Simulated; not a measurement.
System: CH$_{5}$Si, charge 0, doublet. CH5Si (SMILES C[SiH2], doublet).
B3LYP-D3(BJ)/def2-TZVP minimum from the program:
```xyz
7

C     -0.0008     0.0642    -1.2011
Si     0.0002     0.0478     0.6809
H      0.0023    -0.9574    -1.5919
H     -0.8865     0.5712    -1.5864
H      0.8811     0.5770    -1.5873
H     -1.2107    -0.6263     1.2208
H      1.2161    -0.6184     1.2195
```
Charge 0, spin multiplicity 2.

Atomisation energy term by term, kcal/mol (programs: the program). Radicals and triplets start from unrestricted determinants; spin-orbit coupling is neglected. Correlated methods leave the cores frozen. Rows without X2C or -DK are non-relativistic. CBS(X,Y): correlation extrapolated as X^-3, Hartree-Fock from the larger set (Q,5: extrapolated as (X+1)exp(-9√X)). A bracket is a step between two methods taken in the basis named. '+ core + X2C': CCSD(T) terms for core correlation (cc-pwCVTZ, 1s frozen past Ne) and scalar relativity (cc-pVTZ-DK). For partners of very few electrons the exact lower level stands in for a higher one.

```json
[
 {"term": "Hartree-Fock", "basis": "CBS(cc-pV(Q+d)Z,cc-pV(5+d)Z)", "kcal/mol": "412.99"},
 {"term": "CCSD correlation", "basis": "CBS(cc-pV(Q+d)Z,cc-pV(5+d)Z)", "kcal/mol": "113.12"},
 {"term": "(T)", "basis": "CBS(cc-pV(Q+d)Z,cc-pV(5+d)Z)", "kcal/mol": "4.66"},
 {"term": "CCSDT(Q) - CCSD(T)", "basis": "cc-pV(D+d)Z", "kcal/mol": "0.26"},
 {"term": "core correlation", "basis": "cc-pwCVTZ", "kcal/mol": "0.88"},
 {"term": "scalar relativity", "basis": "X2C, cc-pVTZ-DK", "kcal/mol": "-0.78"},
 {"term": "minus zero-point energy", "basis": "B3LYP-D3(BJ)/def2-TZVP, harmonic", "kcal/mol": "-32.09"},
 {"term": "sum: D0", "basis": "", "kcal/mol": "499.0"}
]
```
